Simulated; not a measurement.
Results of PBE (plane waves, PAW) for antiferromagnetic (type II) rock-salt NiO.

Settings: plane-wave cutoff 520 eV, 14×14×14 k mesh, Fermi–Dirac smearing 0.01 eV, spin-polarised with opposed moments, scalar-relativistic PAW data made under PBE.

Cell (measured lattice):

```cif
data_Ni2O2
_chemical_formula_sum 'Ni2 O2'
_space_group_name_H-M_alt 'P 1'
_space_group_IT_number 1
_cell_length_a 5.10719
_cell_length_b 5.10719
_cell_length_c 5.10719
_cell_angle_alpha 33.557
_cell_angle_beta 33.557
_cell_angle_gamma 33.557
loop_
_space_group_symop_operation_xyz
  'x, y, z'
loop_
_atom_site_label
_atom_site_type_symbol
_atom_site_fract_x
_atom_site_fract_y
_atom_site_fract_z
_atom_site_occupancy
Ni1 Ni 0.00000 0.00000 0.00000 1
Ni2 Ni 0.50000 0.50000 0.50000 1
O1 O 0.25000 0.25000 0.25000 1
O2 O 0.75000 0.75000 0.75000 1
```
Starting moments (μB, in the order of the record's atoms Ni Ni O O): 2.0 -2.0 0.0 0.0.

What does this level give for the band gap, smallest direct gap on the k points sampled, direct gap at Γ and magnetic moment (largest site, within a sphere)?


- band gap: 0.94 eV (indirect)
- smallest direct gap on the k points sampled: 1.14 eV
- direct gap at Γ: 2.40 eV
- magnetic moment (largest site, within a sphere): 1.36 μB

Note: cell and atoms aren't relaxed at this level (pressure 3.2 GPa); without U or exact exchange, gaps and moments of open d shells tend to come out too small.

Moments are spin moments.

The computed numbers hold no vibrational or temperature effects.

It cost roughly 25 core-seconds of CPU time.
